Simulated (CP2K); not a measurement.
**Two attempts at CH5BCl− (SMILES C[BH2-]Cl)**

Aim: energy and forces of CH5BCl− at PM6.

Program for the calculation: CP2K 2026.2.

5 further runs of the same task are left out: 1 that didn't finish, 4 set aside as unsound or not needed.

## 1. The system as given

The species is CH5BCl− (8 atoms), meant as a singlet with charge -1. As SMILES, `C[BH2-]Cl`. The coordinates come from a GFN2-xTB relaxation.

Bond lengths: C1–B2 1.631 Å, B2–Cl3 1.898 Å, C1–H4 1.092 Å, C1–H5 1.092 Å, C1–H6 1.094 Å, B2–H7 1.208 Å, B2–H8 1.210 Å. Some angles: C1–B2–Cl3 107.8°, C1–B2–H7 112.7°, C1–B2–H8 112.6°, Cl3–B2–H7 105.6°, Cl3–B2–H8 105.6°, B2–C1–H4 112.4°, B2–C1–H5 112.3°, B2–C1–H6 110.4°, H7–B2–H8 111.9°, H4–C1–H5 107.1°.

## 2. Try one

Contents of run.inp:

```
&GLOBAL
   PROJECT run
   RUN_TYPE ENERGY_FORCE
   PRINT_LEVEL MEDIUM
&END GLOBAL
&FORCE_EVAL
   METHOD QUICKSTEP
   &DFT
      CHARGE -1
      # Quickstep
      &QS
         METHOD PM6
         EPS_DEFAULT 1.0E-10
         &SE
            &COULOMB
               CUTOFF [angstrom] 50
               RC_RANGE [angstrom] 0
            &END COULOMB
            &EXCHANGE
               CUTOFF [angstrom] 50
               RC_RANGE [angstrom] 0
            &END EXCHANGE
         &END SE
      &END QS
      # no periodic images
      &POISSON
         PERIODIC NONE
         POISSON_SOLVER ANALYTIC
      &END POISSON
      # SCF settings
      &SCF
         SCF_GUESS ATOMIC
         EPS_SCF 1.0E-07
         MAX_SCF 81
         ADDED_MOS 2
         &DIAGONALIZATION
            ALGORITHM STANDARD
         &END DIAGONALIZATION
         &MIXING
            METHOD DIRECT_P_MIXING
            ALPHA 0.4
         &END MIXING
      &END SCF
      # extra output
      &PRINT
         &MOMENTS
            PERIODIC F
            REFERENCE COM
            MAX_MOMENT 1
         &END MOMENTS
         &MO ON
            ENERGIES T
            OCCUPATION_NUMBERS T
            NDIGITS 6
            &EACH
               QS_SCF 0
            &END EACH
            ADD_LAST NUMERIC
         &END MO
         &HIRSHFELD OFF
         &END HIRSHFELD
      &END PRINT
   &END DFT
   # structure
   &SUBSYS
      &CELL
         ABC 22 21.3 19.7
         PERIODIC NONE
      &END CELL
      &COORD
         C     -0.473962     1.536744    -0.219511
         B      0.085529    -1.473779     0.135701
         Cl     3.573982    -1.862514     0.874754
         H     -0.034128     2.622864     1.479750
         H      0.618375     2.360759    -1.764985
         H     -2.471913     1.853746    -0.647193
         H     -1.022871    -2.370132     1.920699
         H     -0.275012    -2.667689    -1.779196
      &END COORD
      &TOPOLOGY
         &CENTER_COORDINATES
         &END CENTER_COORDINATES
      &END TOPOLOGY
   &END SUBSYS
   # extra output
   &PRINT
      &FORCES ON
      &END FORCES
   &END PRINT
&END FORCE_EVAL
```

Run with:

```bash
$ OMP_NUM_THREADS=1 cp2k.psmp run.inp > run.out
```

What it wrote:

```text
CP2K| version string:                                       CP2K version 2026.2
[...]
 GLOBAL| Method name                                                        CP2K
[...]
 GLOBAL| Run type                                                   ENERGY_FORCE
[...]
                             - Atoms:                                          8
[...]
                             - Spherical basis functions:                     22
[...]
 Number of electrons:                                                         20
[...]
     1 P_Mix/Diag. 0.40E+00    0.0     1.07397772       -14.6872228597 -1.47E+01
[...]
    35 DIIS/Diag.  0.66E-07    0.0     0.00000010       -17.3634859119 -3.20E-14
  *** SCF run converged in    35 steps ***
  Core-core repulsion energy [eV]:                            484.04412240190032
  Core Hamiltonian energy [eV]:                              -762.73467746760218
  Two-electron integral energy [eV]:                         -387.58785034064294
  Electronic energy [eV]:                                    -956.52860263792377
  Total energy [eV]:                                         -472.48448023602339
  Atomic reference energy [eV]:                               499.73133684805617
  Heat of formation [kcal/mol]:                               628.32748995294492
[...]
 SE_DIPOLE| Moment [Debye]          5.42056051       1.26082959       0.99804778
 SE_DIPOLE| Derivative [a.u.]       0.00000000       0.00000000       0.00000000
 ENERGY| Total FORCE_EVAL ( QS ) energy [hartree]            -17.363485911878172
 FORCES| Atomic forces [hartree/bohr]
 FORCES|   Atom     x               y               z               |f|
 FORCES|      1 -1.04021758E-02  6.74211145E-02 -7.55055972E-03   6.86354347E-02
 FORCES|      2 -3.19812727E-02 -3.31873446E-02 -3.73751376E-03   4.62403574E-02
 FORCES|      3 -7.71226098E-03 -3.49076007E-04 -1.53747359E-03   7.87176273E-03
 FORCES|      4 -1.83407833E-02 -4.22454797E-02 -6.84687821E-02   8.25169013E-02
 FORCES|      5 -4.45307106E-02 -3.17210221E-02  6.17943721E-02   8.25091016E-02
 FORCES|      6  7.60844319E-02 -1.13338632E-02  1.62286288E-02   7.86172094E-02
 FORCES|      7  2.65925951E-02  2.24894168E-02 -3.86205924E-02   5.20047126E-02
 FORCES|      8  1.02901764E-02  2.89262543E-02  4.18919207E-02   5.19379334E-02
 FORCES| Sum    -1.94289029E-16  2.08166817E-16 -1.24900090E-16
 FORCES| Total atomic force                                       3.10936783E-16
[...]
```

Wall time 0.28 s (1 thread of Arm Neoverse V1, shared host).

## 3. Diagnosis

The program ended normally, but the settings are unsound, so its numbers aren't properties of the molecule.

The fault: numbers in bohr are read as ångström, which stretches the molecule by 1.89. As the program read them, the closest atoms are 2.06 Å apart, against 1.09 Å in the sound input.

## 4. The mended input

Contents of molecule.pdb:

```
HETATM    1 C    MOL A   1      -0.251   0.813  -0.116  1.00  0.00           C
HETATM    2 B    MOL A   1       0.045  -0.780   0.072  1.00  0.00           B
HETATM    3 Cl   MOL A   1       1.891  -0.986   0.463  1.00  0.00          CL
HETATM    4 H    MOL A   1      -0.018   1.388   0.783  1.00  0.00           H
HETATM    5 H    MOL A   1       0.327   1.249  -0.934  1.00  0.00           H
HETATM    6 H    MOL A   1      -1.308   0.981  -0.342  1.00  0.00           H
HETATM    7 H    MOL A   1      -0.541  -1.254   1.016  1.00  0.00           H
HETATM    8 H    MOL A   1      -0.146  -1.412  -0.942  1.00  0.00           H
END
```

Contents of gas.inp:

```
&GLOBAL
  PROJECT_NAME gas
  RUN_TYPE ENERGY_FORCE
  PRINT_LEVEL MEDIUM
&END GLOBAL

&FORCE_EVAL
  METHOD Quickstep
  &DFT
    CHARGE -1
    &QS
      METHOD PM6
      EPS_DEFAULT 1.0E-10
      &SE
        &COULOMB
          CUTOFF [angstrom] 50
          RC_RANGE [angstrom] 0
        &END COULOMB
        &EXCHANGE
          CUTOFF [angstrom] 50
          RC_RANGE [angstrom] 0
        &END EXCHANGE
      &END SE
    &END QS
    &POISSON
      PERIODIC NONE
      POISSON_SOLVER ANALYTIC
    &END POISSON
    &SCF
      SCF_GUESS ATOMIC
      EPS_SCF 1.0E-07
      MAX_SCF 80
      ADDED_MOS 2
      &DIAGONALIZATION
        ALGORITHM STANDARD
      &END DIAGONALIZATION
      &MIXING
        METHOD DIRECT_P_MIXING
        ALPHA 0.4
      &END MIXING
    &END SCF
    &PRINT
      &MOMENTS
        PERIODIC F
        REFERENCE COM
        MAX_MOMENT 1
      &END MOMENTS
      &MO ON
        ENERGIES T
        OCCUPATION_NUMBERS T
        NDIGITS 6
        &EACH
          QS_SCF 0
        &END EACH
        ADD_LAST NUMERIC
      &END MO
      &HIRSHFELD OFF
      &END HIRSHFELD
    &END PRINT
  &END DFT
  &SUBSYS
    &CELL
      ABC 19.2 18.8 18
      PERIODIC NONE
    &END CELL
    &TOPOLOGY
      COORD_FILE_NAME molecule.pdb
      COORD_FILE_FORMAT PDB
      CONN_FILE_FORMAT OFF
      &CENTER_COORDINATES
      &END CENTER_COORDINATES
    &END TOPOLOGY
  &END SUBSYS
  &PRINT
    &FORCES ON
    &END FORCES
  &END PRINT
&END FORCE_EVAL
```

Run with:

```bash
$ OMP_NUM_THREADS=1 cp2k.psmp -i gas.inp > gas.out 2>&1
```

What it wrote:

```text
CP2K| version string:                                       CP2K version 2026.2
[...]
 GLOBAL| Method name                                                        CP2K
[...]
 GLOBAL| Run type                                                   ENERGY_FORCE
[...]
                             - Atoms:                                          8
[...]
                             - Spherical basis functions:                     22
[...]
 Number of electrons:                                                         20
[...]
     1 P_Mix/Diag. 0.40E+00    0.0     0.82857852       -13.7392795088 -1.37E+01
[...]
    18 DIIS/Diag.  0.13E-07    0.0     0.00000006       -18.4937796208 -1.78E-14
  *** SCF run converged in    18 steps ***
  Core-core repulsion energy [eV]:                            832.21330119447202
  Core Hamiltonian energy [eV]:                              -802.28249469453283
  Two-electron integral energy [eV]:                        -1066.34428543851095
  Electronic energy [eV]:                                   -1335.45463741378830
  Total energy [eV]:                                         -503.24133621931634
  Atomic reference energy [eV]:                               499.73133684805617
  Heat of formation [kcal/mol]:                               -80.94251480394158
[...]
 SE_DIPOLE| Moment [Debye]         -0.79692702      -1.32432607      -0.05523693
 SE_DIPOLE| Derivative [a.u.]       0.00000000       0.00000000       0.00000000
 ENERGY| Total FORCE_EVAL ( QS ) energy [hartree]            -18.493779620769487
 FORCES| Atomic forces [hartree/bohr]
 FORCES|   Atom     x               y               z               |f|
 FORCES|      1 -1.13351058E-03  3.06310896E-03 -5.43664576E-04   3.31105027E-03
 FORCES|      2 -1.49452026E-02  1.38676478E-03 -3.92173493E-03   1.55132911E-02
 FORCES|      3  5.62980681E-03  1.34872834E-03  9.72123926E-04   5.87016335E-03
 FORCES|      4  1.35399322E-03 -5.76124640E-03 -6.06383584E-04   5.94919816E-03
 FORCES|      5  8.16428097E-04 -5.54509339E-03  1.99421497E-03   5.94907631E-03
 FORCES|      6  2.71174678E-03 -5.13584636E-03  9.61829171E-04   5.88690103E-03
 FORCES|      7  3.58944514E-03  4.67669235E-03 -4.50699917E-03   7.42082268E-03
 FORCES|      8  1.97729311E-03  5.96689172E-03  5.65061420E-03   8.45239171E-03
 FORCES| Sum    -3.85108612E-16  3.05311332E-16  2.63677968E-16
 FORCES| Total atomic force                                       5.57718319E-16
[...]
```

It took 0.26 s on 1 thread of Arm Neoverse V1, shared host.

## 5. Outcome

At PM6:

| quantity | value |
| --- | --- |
| total energy | -18.49378 Eh |
| HOMO energy | -4.21 eV |
| LUMO energy | 6.97 eV |
| HOMO–LUMO gap | 11.17 eV |
| heat of formation at this unrelaxed shape | -80.9 kcal/mol |
| largest force on an atom | 0.798 eV/Å |

What this shows: The first attempt's energy was +30.757 eV off this one. The largest force is 0.80 eV/Å: the shape isn't a stationary point for this species at this level.
